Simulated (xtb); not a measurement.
# One shape, several levels: C4H6O− (SMILES C=C(C)[CH][O-])

Wanted: a comparison of 3 runs (GFN-FF, GFN2-xTB, GFN1-xTB) of C4H6O−. 

Program for the calculation: xtb 6.7.1.

1 further run of the same task is left out (set aside as unsound or not needed).

## 1. The system as given

C4H6O−: 11 atoms, total charge -1, spin state doublet. As SMILES, `C=C(C)[CH][O-]`. Geometry: relaxed at GFN2-xTB. This is one conformer, not always the lowest.

Bond lengths: C1–C2 1.386 Å, C2–C3 1.512 Å, C2–C4 1.403 Å, C4–O5 1.268 Å, C1–H6 1.081 Å, C1–H7 1.075 Å, C3–H8 1.091 Å, C3–H9 1.094 Å, C3–H10 1.096 Å, C4–H11 1.125 Å. Some angles: C1–C2–C3 117.9°, C1–C2–C4 124.0°, C3–C2–C4 118.1°, C2–C4–O5 128.5°, C2–C1–H6 121.7°, C2–C1–H7 120.6°, C2–C3–H8 110.9°, C2–C3–H9 111.2°, C2–C3–H10 111.3°, C2–C4–H11 114.2°.

## 2. Energy and gradient at GFN-FF (run 1)

The input, xtb.inp:

```
$chrg -1
$spin 1
$end
```

The input, mol.xyz:

```xyz
11

C      0.60788     0.44587     1.30082
C      0.19091     0.05453     0.03818
C     -1.26398    -0.31309    -0.14361
C      1.03780    -0.02784    -1.07722
O      2.27820     0.22359    -1.14742
H     -0.07819     0.49660     2.13467
H      1.63360     0.71148     1.48048
H     -1.48907    -0.50645    -1.19398
H     -1.92140     0.49031     0.20295
H     -1.52120    -1.21242     0.42690
H      0.52545    -0.36257    -2.02177
```

The run is started by

```sh
$ xtb mol.xyz --gfnff -I xtb.inp --grad | tee xtb.out
```

The program printed:

```text
* xtb version 6.7.1
[...]
         ::                     SUMMARY                     ::
         :::::::::::::::::::::::::::::::::::::::::::::::::::::
         :: total energy              -2.949958590219 Eh    ::
         :: gradient norm              0.114444271469 Eh/a0 ::
         ::.................................................::
         :: bond energy               -1.850315469927 Eh    ::
         :: angle energy               0.002266311958 Eh    ::
         :: torsion energy             0.000801043515 Eh    ::
         :: repulsion energy           0.098978300683 Eh    ::
         :: electrostat energy        -1.196003733461 Eh    ::
         :: dispersion energy         -0.005195139438 Eh    ::
         :: HB energy                  0.000000000000 Eh    ::
         :: XB energy                  0.000000000000 Eh    ::
         :: bonded atm energy         -0.000489903549 Eh    ::
         :: external energy            0.000000000000 Eh    ::
         :: add. restraining           0.000000000000 Eh    ::
         :: total charge              -1.000000000000 e     ::
[...]
molecular dipole:
                 x           y           z       tot (Debye)
 q only:       -1.788      -0.208       0.752       4.958
           -------------------------------------------------
          | TOTAL ENERGY               -2.949958590219 Eh   |
          | GRADIENT NORM               0.114444271469 Eh/α |
           -------------------------------------------------
########################################################################
[WARNING] Runtime exception occurred
-1- gfnff_setup: Could not read topology file.
########################################################################
[...]
```

Standard error:

```text
normal termination of xtb
```

It took 0.021 s on 1 thread of AMD EPYC 9R45 (Zen 5), shared host.

## 3. Energy and forces at GFN2-xTB (run 2)

The input, .CHRG:

```
-1
```

The input, .UHF:

```
1
```

The input, mol.xyz:

```xyz
11
C4H6O
C      0.607880     0.445870     1.300820
C      0.190910     0.054530     0.038180
C     -1.263980    -0.313090    -0.143610
C      1.037800    -0.027840    -1.077220
O      2.278200     0.223590    -1.147420
H     -0.078190     0.496600     2.134670
H      1.633600     0.711480     1.480480
H     -1.489070    -0.506450    -1.193980
H     -1.921400     0.490310     0.202950
H     -1.521200    -1.212420     0.426900
H      0.525450    -0.362570    -2.021770
```

The run is started by

```sh
$ xtb mol.xyz --json --grad --gfn 2 --parallel 1 | tee xtb.out
```

The program printed:

```text
* xtb version 6.7.1
[...]
          :  # basis functions                  26          :
[...]
          :  # electrons                        29          :
[...]
          :  Hamiltonian                  GFN2-xTB          :
[...]
          :  net charge                         -1          :
          :  unpaired electrons                  1          :
[...]
   *** convergence criteria satisfied after 12 iterations ***
[...]
         ::                     SUMMARY                     ::
         :::::::::::::::::::::::::::::::::::::::::::::::::::::
         :: total energy             -15.804328152396 Eh    ::
         :: gradient norm              0.000101824015 Eh/a0 ::
         :: HOMO-LUMO gap              3.346340803454 eV    ::
         ::.................................................::
         :: SCC energy               -16.006858569740 Eh    ::
         :: -> isotropic ES            0.158056440900 Eh    ::
         :: -> anisotropic ES          0.013994612611 Eh    ::
         :: -> anisotropic XC          0.004294629119 Eh    ::
         :: -> dispersion             -0.006818742543 Eh    ::
         :: repulsion energy           0.202530417344 Eh    ::
         :: add. restraining           0.000000000000 Eh    ::
         :: total charge              -1.000000000000 e     ::
         :::::::::::::::::::::::::::::::::::::::::::::::::::::
[...]
        15        1.0000           -0.0519545              -1.4138 (HOMO)
        16                          0.0710213               1.9326 (LUMO)
[...]
     #   Z          covCN         q      C6AA      α(0)
     1   6 C        2.844    -0.162    32.177     9.296
     2   6 C        2.937    -0.066    29.633     8.928
     3   6 C        3.757    -0.075    21.988     6.686
     4   6 C        2.765     0.130    25.142     8.212
     5   8 O        0.856    -0.594    25.981     6.834
     6   1 H        0.926    -0.062     4.385     3.275
     7   1 H        0.926    -0.026     3.557     2.949
     8   1 H        0.924    -0.009     3.216     2.804
     9   1 H        0.924    -0.010     3.232     2.812
    10   1 H        0.924    -0.011     3.259     2.823
    11   1 H        0.919    -0.116     6.145     3.877
[...]
          | TOTAL ENERGY              -15.804328152396 Eh   |
          | GRADIENT NORM               0.000101824015 Eh/α |
          | HOMO-LUMO GAP               3.346340803454 eV   |
           -------------------------------------------------
[...]
```

Standard error:

```text
normal termination of xtb
```

It took 0.034 s on 1 thread of AMD EPYC 9R45 (Zen 5), shared host.

## 4. Energy and gradient at GFN1-xTB (run 3)

The input, struc.xyz:

```xyz
11
start
C      0.60788000     0.44587000     1.30082000
C      0.19091000     0.05453000     0.03818000
C     -1.26398000    -0.31309000    -0.14361000
C      1.03780000    -0.02784000    -1.07722000
O      2.27820000     0.22359000    -1.14742000
H     -0.07819000     0.49660000     2.13467000
H      1.63360000     0.71148000     1.48048000
H     -1.48907000    -0.50645000    -1.19398000
H     -1.92140000     0.49031000     0.20295000
H     -1.52120000    -1.21242000     0.42690000
H      0.52545000    -0.36257000    -2.02177000
```

The run is started by

```sh
$ xtb struc.xyz --gfn 1 --json --grad -c -1 --uhf 1 --parallel 1 | tee out.txt
```

The program printed:

```text
* xtb version 6.7.1
[...]
          :  # basis functions                  32          :
[...]
          :  # electrons                        29          :
[...]
          :  Hamiltonian                  GFN1-xTB          :
[...]
          :  net charge                         -1          :
          :  unpaired electrons                  1          :
[...]
   *** convergence criteria satisfied after 11 iterations ***
[...]
         ::                     SUMMARY                     ::
         :::::::::::::::::::::::::::::::::::::::::::::::::::::
         :: total energy             -16.543376998263 Eh    ::
         :: gradient norm              0.017820511602 Eh/a0 ::
         :: HOMO-LUMO gap              3.187432970796 eV    ::
         ::.................................................::
         :: SCC energy               -16.738401389835 Eh    ::
         :: -> electrostatic           0.176461338319 Eh    ::
         :: repulsion energy           0.198386164450 Eh    ::
         :: dispersion energy         -0.003361772878 Eh    ::
         :: halogen bond corr.         0.000000000000 Eh    ::
         :: add. restraining           0.000000000000 Eh    ::
         :: total charge              -1.000000000000 e     ::
         :::::::::::::::::::::::::::::::::::::::::::::::::::::
[...]
        15        1.0000           -0.0833165              -2.2672 (HOMO)
        16                          0.0338195               0.9203 (LUMO)
[...]
     #   Z sym  total        # sym  WBO       # sym  WBO       # sym  WBO
 ---------------------------------------------------------------------------
     1   6 C    3.723 --     2 C    1.501     6 H    0.986     7 H    0.983
                             4 C    0.128
     2   6 C    3.948 --     1 C    1.501     4 C    1.325     3 C    1.002
                             5 O    0.108
     3   6 C    3.987 --     2 C    1.002     8 H    0.986     9 H    0.984
                            10 H    0.982
     4   6 C    3.900 --     5 O    1.473     2 C    1.325    11 H    0.938
                             1 C    0.128
     5   8 O    1.741 --     4 C    1.473     2 C    0.108
     6   1 H    1.006 --     1 C    0.986
     7   1 H    1.013 --     1 C    0.983
     8   1 H    1.017 --     3 C    0.986
     9   1 H    1.016 --     3 C    0.984
[...]
          | TOTAL ENERGY              -16.543376998263 Eh   |
          | GRADIENT NORM               0.017820511602 Eh/α |
          | HOMO-LUMO GAP               3.187432970796 eV   |
           -------------------------------------------------
[...]
```

Standard error:

```text
normal termination of xtb
```

It took 0.03 s on 1 thread of AMD EPYC 9R45 (Zen 5), shared host.

## 5. The series

```tsv
run	level	energy (Eh)	dispersion energy (kJ/mol)	largest force (eV/Å)	wall time
1	GFN-FF	-2.949959	-13.64	3.441	0.021 s
2	GFN2-xTB	-15.804328	-17.90	0.003	0.034 s
3	GFN1-xTB	-16.543377	-8.83	0.616	0.03 s
```

## 6. Results

| quantity | value |
| --- | --- |
| run 3: total energy | -16.54338 Eh |
| run 3: HOMO energy (partly filled) | -2.27 eV |
| run 3: LUMO energy | 0.92 eV |
| run 3: dispersion energy | -8.83 kJ/mol |
| run 3: largest force on an atom | 0.616 eV/Å |

In words: Force-field and semi-empirical energies have zeros of their own, so their totals don't compare. All runs together took 0.085 s, the longest 0.034 s.
